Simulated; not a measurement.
System: zinc-blende CuCl. Method: Hartree–Fock (PAW).

Total energies, extrapolated to zero smearing (they compare only within this program, potentials and cutoff; free atoms with spin allowed, lowest state found):

| system | energy (eV/atom) |
|---|---|
| zinc-blende CuCl, relaxed | -3826.3172 |
| free Cu atom | -6583.9883 |
| free Cl atom | -1064.4507 |

Work out the cohesive energy per atom.

E_coh = [1 × (-6583.9883) + 1 × (-1064.4507)]/2 − (-3826.3172) = 2.10 eV/atom. The reference value is 3.1 ± 0.03 eV/atom (worked out here from tabulated enthalpies at 298 K, copied from a table, unchecked, brought to a static lattice with a Debye model, atoms in their spin–orbit ground levels; inputs from the CRC Handbook), a difference of -1.00 eV/atom.

The PAW data were made under PBE.

Note: the relaxed cell's volume is over a tenth larger than the published one. Hartree–Fock leaves out electron correlation, including dispersion, which would draw the ions closer and bind them more strongly.
